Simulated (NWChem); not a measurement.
# trifluoromethane (CHF₃); SMILES FC(F)F

Computed with NWChem. Structure relaxed at the PBE-D3(BJ)/def2-SVP level. Level B3LYP/def2-TZVP: energy and gradient; each run changes one setting, and changes count from the defaults (medium grid, exact Coulomb integrals, symmetry on).

```
setting                              size of the energy change (μHa)  largest change of a gradient component (μHa/bohr)  time, defaults = 1 (rough)
-----------------------------------  -------------------------------  -------------------------------------------------  --------------------------
defaults                                                        < 10                                               < 30                     about 1
Becke weights                                                   < 10                                                 40                     about 1
extra-fine grid                                                 < 10                                               < 30                     about 1
tight SCF thresholds and tolerances                             < 10                                               < 30                     about 1
symmetry off                                                    < 10                                        other frame                           2
```
